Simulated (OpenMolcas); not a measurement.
# NH+ (SMILES [NH+]): levels of theory compared

Wanted: a comparison of 3 runs (UHF/6-31G**, UM06-2X/6-31G**, ROMP2/6-31G**) of NH+. 

The calculation is run with OpenMolcas 26.06.

## Step 1: The system as given

NH+: 2 atoms, total charge +1, spin state doublet. As SMILES, `[NH+]`. The N1–H2 distance was set to 1.366 Å, away from the relaxed value.

Bond lengths: N1–H2 1.366 Å.

## Step 2: The energy at UHF/6-31G(d,p) (spherical functions) (run 1)

Contents of run.inp:

```
* HN Hartree-Fock

&GATEWAY
 BasLib=$CurrDir
 Coord
 2
 angstrom
 N        0.000000       0.000000      -0.273150
 H        0.000000       0.000000       1.092650
 Basis=6-31Gss
 Group=NoSym

&SEWARD

&SCF
 UHF
 Charge=1
 Spin=2
 Thresholds=1e-10 1e-07 1e-07 1e-05
 PrOrbitals=1 1
```

The basis set 6-31G** is read from a file made from the Basis Set Exchange's data (not shown).

The run is started by

```sh
$ export MOLCAS_MEM=1860
$ pymolcas run.inp > run.log
```

Standard output:

```text
--- Start Module: gateway ---
[...]
--- Stop Module: gateway /rc=_RC_ALL_IS_WELL_ ---
--- Start Module: seward ---
[...]
      Basis functions           19
--- Stop Module: seward /rc=_RC_ALL_IS_WELL_ ---
[...]
--- Start Module: scf ---
[...]
       Convergence after  23 Iterations
[...]
::    Total SCF energy                                -54.4515064725
[...]
      Total spin, S                                     0.5107166734
[...]
      Total electronic charge=    7.000000
      Total            charge=    1.000000
[...]
      Dipole Moment (debye):
      Origin of the operator (angstrom)=    0.0000    0.0000   -0.1815
                   X=  1.0243E-16               Y= -1.3150E-15               Z=  2.8734E+00           Total=  2.8734E+00
      Center of Charge (angstrom)
[...]
--- Stop Module: scf /rc=_RC_ALL_IS_WELL_ ---
[...]
```

It took 4.8 s on 1 thread of AMD EPYC 7R43 (Zen 3), shared host; peak memory 0.37 GiB.

## Step 3: A single-point energy at UM06-2X/6-31G(d,p) (spherical functions) (run 2)

Contents of run.input:

```
&gateway
baslib
$CurrDir
coord
2
angstrom
N        0.000000       0.000000      -0.273150
H        0.000000       0.000000       1.092650
basis
6-31Gss
group
NoSym
&seward
gridinput
Grid=UltraFine
End of Grid
&scf
uhf
charge
1
spin
2
ksdft
M062X
thresholds
1e-10 1e-07 1e-07 1e-05
prorbitals
1 1
```

The basis set 6-31G** is read from a file made from the Basis Set Exchange's data (not shown).

The run is started by

```sh
$ export MOLCAS_MEM=1860
$ pymolcas run.input > run.log
```

Standard output:

```text
--- Start Module: gateway ---
[...]
--- Stop Module: gateway /rc=_RC_ALL_IS_WELL_ ---
--- Start Module: seward ---
[...]
      Basis functions           19
--- Stop Module: seward /rc=_RC_ALL_IS_WELL_ ---
[...]
--- Start Module: scf ---
[...]
       Convergence after  44 Iterations
[...]
::    Total KS-DFT energy                             -54.6686304222
[...]
      Total spin, S                                     0.5033080633
[...]
      Total electronic charge=    7.000000
      Total            charge=    1.000000
[...]
      Dipole Moment (debye):
      Origin of the operator (angstrom)=    0.0000    0.0000   -0.1815
                   X= -1.7563E-10               Y=  1.5572E-10               Z=  2.6912E+00           Total=  2.6912E+00
      Center of Charge (angstrom)
[...]
--- Stop Module: scf /rc=_RC_ALL_IS_WELL_ ---
[...]
```

It took 23 s on 1 thread of AMD EPYC 7R43 (Zen 3), shared host; peak memory 0.36 GiB.

## Step 4: The energy at ROMP2/6-31G(d,p) (spherical functions) (run 3)

Contents of run.inp:

```
>>> EXPORT MOLCAS_PRINT=2

&GATEWAY
  BasLib=$CurrDir
  Coord
  2
  angstrom
  N        0.000000       0.000000      -0.273150
  H        0.000000       0.000000       1.092650
  Basis=6-31Gss
  Group=NoSym

&SEWARD

&SCF
  UHF
  Charge=1
  Spin=2
  Thresholds=1e-10 1e-07 1e-07 1e-05
  PrOrbitals=1 1

&RASSCF
  FileOrb=$Project.UnaOrb
  Spin=2
  Nactel=1 0 0
  Inactive=3
  Ras2=1
  OutOrbitals=Canonical
  OrbListing=Nothing

&CASPT2
  IPEA=0.0
  Frozen=1
```

The basis set 6-31G** is read from a file made from the Basis Set Exchange's data (not shown).

The run is started by

```sh
$ export MOLCAS_MEM=1860
$ pymolcas run.inp > run.log
```

Standard output:

```text
--- Start Module: gateway ---
[...]
--- Stop Module: gateway /rc=_RC_ALL_IS_WELL_ ---
[...]
      Basis functions           19
[...]
       Convergence after  23 Iterations
[...]
::    Total SCF energy                                -54.4515064725
[...]
      Total spin, S                                     0.5107166734
[...]
--- Start Module: rasscf ---
[...]
      Number of active orbitals                  1
[...]
      Spin quantum number                      0.5
[...]
      Active orbitals                            1
[...]
      Number of CSFs                             1
[...]
      Number of root(s) required                 1
[...]
      Convergence after  7 iterations
[...]
      printout of CI-coefficients larger than  0.05 for root  1
      energy=     -54.446458
      conf/sym  1     Coeff  Weight
             1  u   1.00000 1.00000
      Natural orbitals and occupation numbers for root  1
      sym 1:   1.000000
      ************************************************************************************************************************
      *                                                    Final results                                                     *
[...]
::    RASSCF root number  1 Total energy:    -54.44645848
[...]
      Total electronic charge=    7.000000
      Total            charge=    1.000000
[...]
      Dipole Moment (debye):
      Origin of the operator (angstrom)=    0.0000    0.0000   -0.1815
                   X=  6.2180E-13               Y= -7.8409E-14               Z=  2.9133E+00           Total=  2.9133E+00
      Center of Charge (angstrom)
[...]
--- Stop Module: rasscf /rc=_RC_ALL_IS_WELL_ ---
[...]
--- Start Module: caspt2 ---
[...]
 ###    WARNING: User changed nr of frozen orbitals.                         ###
 ###############################################################################
[...]
      E2 (Variational):          -0.0990546562
      Total energy:             -54.5455131385
[...]
      Reference weight:           0.96522
[...]
::    CASPT2 Root  1     Total energy:    -54.54551314
[...]
--- Stop Module: caspt2 /rc=_RC_ALL_IS_WELL_ ---
[...]
```

Run time: 6.9 s. Hardware: 1 thread of AMD EPYC 7R43 (Zen 3), shared host; peak memory 0.36 GiB.

## Step 5: The series

```
run                                  level  integration grid  frozen core orbitals  energy (Eh)  HOMO energy (eV)  LUMO energy (eV)   ⟨S²⟩  wall time
  1      UHF/6-31G** (spherical functions)                 –                     –   -54.451506            -25.01            -10.48  0.772      4.8 s
  2  UM06-2X/6-31G** (spherical functions)         UltraFine                     –   -54.668630            -22.70            -15.22  0.757       23 s
  3    ROMP2/6-31G** (spherical functions)                 –                     1   -54.545513                 –                 –      –      6.9 s
```

## Step 6: What came out

```
           quantity         value
run 3: total energy  -54.54551 Eh
```

All runs together took 34 s, the longest 23 s.
